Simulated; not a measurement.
Input:

Input:
```yaml
crystal:
  periodic: [false, false, false]
  atoms:
    - {symbol: Al, position_ang: [-0.01717447, -0.00019544, 0.01600245]}
    - {symbol: Cl, position_ang: [-1.72009069, -1.10157963, -0.17106446]}
    - {symbol: Cl, position_ang: [0.07297169, 1.87773906, -0.76677406]}
    - {symbol: Cl, position_ang: [1.62659261, -0.81013708, 0.90500639]}
basis:
  gaussian:
    orbitals: def2-TZVP
hamiltonian:
  xc: b3lyp
  dispersion: d3bj
total_charge: 1
magnetization: {spin_polarized: true, initial_magnetization: 1}
relax: {f_tol: 0.002, max_steps: 150}
```

Problem. Predict the final energy.

Solution. -1622.95228 Eh (B3LYP-D3(BJ)/def2-TZVP). The basis has 148 functions.
